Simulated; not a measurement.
**Worked example: the step energy**

An elementary step of CH4FNO, singlet (CH₃NO ([NH2][CH][O]) + HF → CH₃NO ([NH][CH][OH]) + HF; H–N, H–F broken or loosened, H–F, O–H formed or tightened). “Start” and “end” are the PBE0-D4/def2-TZVP structures reached by relaxing down either side of its saddle point, with the molecules still in contact.

Computed with an electronic-structure code (basis: def2-TZVPP and def2-QZVPP); correlated methods freeze the cores.

Energies in eV:

| quantity | end | start |
| --- | --- | --- |
| Hartree–Fock, triple zeta (X = 3) | -7321.72036 | -7322.29823 |
| Hartree–Fock, quadruple zeta (X = 4) | -7322.05476 | -7322.63444 |
| MP2 correlation, X = 3 | -24.04884 | -23.91184 |
| MP2 correlation, X = 4 | -25.97904 | -25.84476 |
| CCSD(T) correlation, X = 3 | -25.30100 | -25.13823 |

(1) Work out the step energy at the basis limit: extrapolate Hartree–Fock as E(X) = E∞ + A exp(−7.88 √X) and the MP2 correlation as E(X) = E∞ + B X^−2.97 (the exponents that Neese and Valeev fitted for def2-TZVPP and QZVPP), then add CCSD(T) − MP2 in triple zeta.

No T1 diagnostic of these runs exceeds 0.016.

Results:

(1) Each step is linear, so take the differences first (end − start): Hartree–Fock 0.57787 (X = 3) and 0.57968 (X = 4); MP2 correlation -0.13700 and -0.13428; CCSD(T) correlation -0.16277.
Two points give E∞ = E(4) + w [E(4) − E(3)], with w = 1/(exp(7.88 (2 − √3)) − 1) = 0.1377 for Hartree–Fock and w = 1/((4/3)^2.97 − 1) = 0.7407 for the correlation.
Hartree–Fock: 0.57968 + 0.1377 × 0.00181 = 0.5799 eV.
MP2 correlation: -0.13428 + 0.7407 × 0.00272 = -0.1323 eV.
CCSD(T) − MP2: -0.16277 − (-0.13700) = -0.0258 eV.
Sum: 0.5799 + (-0.1323) + (-0.0258) = 0.4218 eV, or 9.73 kcal/mol. Plain CCSD(T) in triple zeta gives 0.4151 eV, so the larger basis shifts the result by 0.0067 eV.

Labels in which every atom is bracketed show which atoms are joined, not bond orders.

For scale, one of the runs: CCSD(T)/def2-TZVPP, 180 basis functions, launched by `dft run in.yaml --threads 2 --pin off --events-out ev --progress --plain --max-ram 4352MiB`. Hardware: 2 CPU threads, shared host. Wall time 60 s; peak host memory 1.9 GiB.
